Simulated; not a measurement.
Related cells compared by their volume per atom.

Cell A: Ca (fcc, Fm-3m), 1 atom in the cell, k-point mesh 18×18×18 on the run's own vectors.
```yaml
crystal:
  lattice:
    - [0.00000, 2.76316, 2.76316]
    - [2.76316, 0.00000, 2.76316]
    - [2.76316, 2.76316, 0.00000]
  atoms:
    - { symbol: Ca, position: [0.00000, 0.00000, 0.00000] }
```

Cell B: Ca (diamond, Fd-3m), 2 atoms in the cell; this is a structure built by hand that this text hasn't matched to a measured one, k-point mesh 14×14×14 on the run's own vectors.
```
Ca
1.0
    0.00000     4.30256     4.30256
    4.30256     0.00000     4.30256
    4.30256     4.30256     0.00000
Ca
2
Direct
  0.50000   0.50000   0.50000
  0.75000   0.75000   0.75000
```

Computed with an electronic-structure code (plane waves, PAW), the program's default PAW set. Each column's cells are at rest at that level. No structure search was made; lower ones may exist. The meshes named are those of the closing points.

Values (Å³):

| cell | PBE | r2SCAN (own geometry) |
|---|---|---|
| A | 42.19 | 43.14 |
| B | 79.65 | 81.78 |

With PBE the value of B exceeds that of A by 37.46 Å³. With r2SCAN (own geometry) the value of B exceeds that of A by 38.64 Å³.

The program is a code for electronic structure.
